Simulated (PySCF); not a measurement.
# Peak assignment

Molfile (atoms numbered from 1):
```
C5H8
     RDKit          3D

 13 12  0  0  0  0  0  0  0  0999 V2000
   -2.6154    0.5478    0.1924 C   0  0  0  0  0  0  0  0  0  0  0  0
   -1.5226   -0.1476   -0.1537 C   0  0  0  0  0  0  0  0  0  0  0  0
   -0.1685    0.1983    0.2413 C   0  0  0  0  0  0  0  0  0  0  0  0
    0.9239   -0.5017   -0.1079 C   0  0  0  0  0  0  0  0  0  0  0  0
    2.3229   -0.1709    0.2812 C   0  0  0  0  0  0  0  0  0  0  0  0
   -3.6138    0.2450   -0.1313 H   0  0  0  0  0  0  0  0  0  0  0  0
   -2.5431    1.4457    0.8141 H   0  0  0  0  0  0  0  0  0  0  0  0
   -1.6330   -1.0431   -0.7778 H   0  0  0  0  0  0  0  0  0  0  0  0
   -0.0510    1.0933    0.8659 H   0  0  0  0  0  0  0  0  0  0  0  0
    0.7860   -1.3938   -0.7332 H   0  0  0  0  0  0  0  0  0  0  0  0
    2.3695    0.7321    0.9073 H   0  0  0  0  0  0  0  0  0  0  0  0
    2.7884   -1.0005    0.8404 H   0  0  0  0  0  0  0  0  0  0  0  0
    2.9555   -0.0049   -0.6075 H   0  0  0  0  0  0  0  0  0  0  0  0
  1  2  2  0
  2  3  1  0
  3  4  2  0
  4  5  1  0
  1  6  1  0
  1  7  1  0
  2  8  1  0
  3  9  1  0
  4 10  1  0
  5 11  1  0
  5 12  1  0
  5 13  1  0
M  END
```

Single conformer, equivalent nuclei averaged, relativity neglected, gas phase. J: B3LYP/pcJ-1 (without the spin–dipole term); NMR shieldings at CAM-B3LYP/pcSseg-2/GIAO; PBE0-D3(BJ)/def2-SVP geometry; PySCF 2.14.0 with density-fitted response routines.

Referencing at the same level of theory: ¹³C (182.55 ppm) and ¹H (31.34 ppm) against TMS.

(1) Assign these signals to the numbered atoms. ¹³C{¹H} NMR (computed): δ 153.4, 146.5, 146.3, 126.0, 20.8.

(2) Assign these signals to the numbered atoms. ¹H NMR (400 MHz, computed): δ 6.64 (dt, J = 18.1, 11.5 Hz, 1H), 6.39 (m, 1H), 5.99 (dqt, J = 15.8, 8.2, 1.0 Hz, 1H), 5.30 (d of sext, J = 18.1, 1.4 Hz, 1H), 5.17 (d of sept, J = 11.4, 1.4 Hz, 1H), 1.85 (ddt, J = 8.2, 2.3, 1.4 Hz, 3H).

Answers

(1) 
| δ (ppm) | atoms | environment | reason |
| --- | --- | --- | --- |
| 153.4 | C2 | alkene CH | an sp2 carbon of a C=C bond |
| 146.5 | C3 | alkene CH | – |
| 146.3 | C4 | alkene CH | – |
| 126.0 | C1 | terminal =CH2 carbon | the olefinic region |
| 20.8 | C5 | allylic methyl carbon | a saturated carbon with 1 carbon neighbour and no heteroatom attached |

C3 and C4 lie closer than the usual error of such a calculation, so a measured spectrum could show them in the other order.

(2) 
6.64 → H8, hydrogen on an alkene CH: attached to an sp2 carbon and in the plane of the double bond
6.39 → H9, hydrogen on an alkene CH
5.99 → H10, hydrogen on an alkene CH
5.30 → H7, hydrogen on a terminal =CH2 carbon: attached to an sp2 carbon and in the plane of the double bond
5.17 → H6, hydrogen on a terminal =CH2 carbon
1.85 → H11/H12/H13, hydrogen on an allylic methyl carbon: allylic position

Multiplet labels drop couplings under 1 Hz and merge nearly equal ones. Unscaled 3J(H,H) at this level run about 10 % above measured values. Shifts are as computed, not scaled to solution data. Of 1211 compounds with measured shifts, 218 miss one by over three times the rms of a fit or turn the order of signals round; such compounds aren't used in these exercises.

Wall-clock times with 13 atoms in the input: B3LYP/pcJ-1 indirect spin-spin coupling, 31 s; CAM-B3LYP/pcSseg-2 NMR shielding, 64 s. They ran on one thread (processor not recorded). The times give a sense of scale, and aren't a controlled comparison.
